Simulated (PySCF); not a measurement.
Spectrum to structure. Computed with TDDFT PBE0/def2-SVPD, vertical, gas phase, core orbitals frozen in the response in PySCF. Geometries: GFN2-xTB, one conformer each.

| state | E (eV) | f | main configurations (H = HOMO, L = LUMO) |
| --- | --- | --- | --- |
| S1 | 6.47 | 0.021 | H→L (89%), H→L+1 (9%) |
| S2 | 6.85 | 0.0096 | H→L+1 (87%), H→L (8%) |
| S3 | 7.05 | 0.015 | H→L+2 (93%) |
| S4 | 7.20 | 0.062 | H→L+3 (94%) |
| S5 | 7.69 | 0.0034 | H→L+4 (92%) |
| S6 | 7.79 | 0.021 | H→L+5 (92%) |

Triplets computed (Tamm–Dancoff): 6.29, 6.74 eV.

Orbital energies (eV): HOMO-3 -9.56, HOMO-2 -8.93, HOMO-1 -8.68, HOMO -6.63, LUMO 0.88, LUMO+1 1.25, LUMO+2 1.57.

Question: Which candidate is it? All have the formula C5H11N.
A. `CC[C@@H]1CN1C`
B. `C=C[C@@H](C)NC`
C. `C/C=C/CNC`
D. `[H]/N=C\C(C)(C)C`
E. `C/C=C/CCN`

Answer: A. Its S1, at 6.47 eV, is the highest among the candidates; the nearest of the others has S1 at 6.14 eV. S1 is HOMO→LUMO (89%), HOMO→LUMO+1 (9%). Löwdin shares by element: HOMO nitrogen 53%, carbon 31% or more (atoms not listed hold the other 16%); LUMO carbon 43% or more (atoms not listed hold the other 57%). At the same level the other candidates give, for their lowest levels:
- `C/C=C/CNC`: 5.45 eV (f 0.042); 6.04 eV (f 0.001); 6.43 eV (f 0.008); 6.63 eV (f 0.008); 6.89 eV (f 0.009); T1 4.35 eV; HOMO -6.23, LUMO 0.41 eV
- `C=C[C@@H](C)NC`: 5.62 eV (f 0.004); 6.11 eV (f 0.004); 6.90 eV (f 0.024); 7.03 eV (f 0.027); 7.06 eV (f 0.040); T1 4.48 eV; HOMO -6.54, LUMO 0.32 eV
- `C/C=C/CCN`: 6.14 eV (f 0.013); 6.35 eV (f 0.134); 6.72 eV (f 0.013); 6.86 eV (f 0.007); 7.14 eV (f 0.032); T1 4.38 eV; HOMO -6.60, LUMO 0.58 eV
- `[H]/N=C\C(C)(C)C`: 5.23 eV (f 0.001); 6.75 eV (f 0.000); 7.44 eV (f 0.031); 7.97 eV (f 0.068); 8.00 eV (f 0.000); T1 4.40 eV; HOMO -7.20, LUMO 0.06 eV

The values belong to the conformer `[CH3:1][CH2:2][C@@H:3]1[CH2:4][N:5]1[CH3:6]`: C1–C2–C3–C4 -87°.

Without π bonds the low states may be Rydberg-like; a valence basis with one diffuse set may place them up to an eV too high.

Cost: 5 timed runs behind this (TDDFT PBE0/def2-SVPD; inputs of 17 atoms) took 24 to 75 s of wall time each (median 29 s), on one thread of various Arm Neoverse and Intel Xeon processors (where recorded). Some hosts were shared with other jobs.
